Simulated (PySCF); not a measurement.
Molecule: SMILES CC(C)(S)C#N, C4H7NS.

Bonds (- single, = double, # triple, : aromatic): C1-C2, C2-C3, C2-S4, C2-C5, C5#N6. C1 carries H7, H8, H9; C3 carries H10, H11, H12; S4 carries H13.

Frames of a GFN2-xTB Langevin trajectory at 300 K; GIAO PBE0/pcSseg-1 shieldings in PySCF 2.14, gas phase, non-relativistic; equivalent atoms averaged within each frame.

References, each an isolated molecule treated in the same way: TMS for 13C (σref 186.93) and 1H (σref 31.72); 33S (σref 503.73) vs CS2; NH3 for 15N (σref 267.73). The references are static minima.

How do the shifts (ppm) fluctuate along the trajectory?

Answers


```tsv
time (fs)	C5	C2	C1/C3	S4	N6	H13	H7/H8/H9/H10/H11/H12
250	129.6	39.4	31.2	102	293.7	3.58	1.90
425	133.4	44.0	29.5	157	312.3	3.81	1.78
625	134.7	39.5	27.0	75	305.3	3.56	1.22
800	129.1	41.3	34.7	90	300.7	3.15	2.00
1000	131.3	40.9	36.5	77	298.9	4.14	2.08
mean of frames	131.6	41.0	31.8	100	302.2	3.65	1.80
standard deviation	2.4	1.9	3.9	34	7.0	0.36	0.34
```

5 frames give an uncertainty of the mean of about the standard deviation over 2.2 at best, since frames this close in time may not be independent; classical motion lacks zero-point vibration, and the reference would need the same averaging.

Cost: 5 timed runs behind this (PBE0/pcSseg-1 NMR shielding; inputs of 13 atoms) took 6.1 to 6.3 s of wall time each (median 6.1 s), on one thread of AMD EPYC 9R45. The hosts were shared with other jobs, which can slow a run.
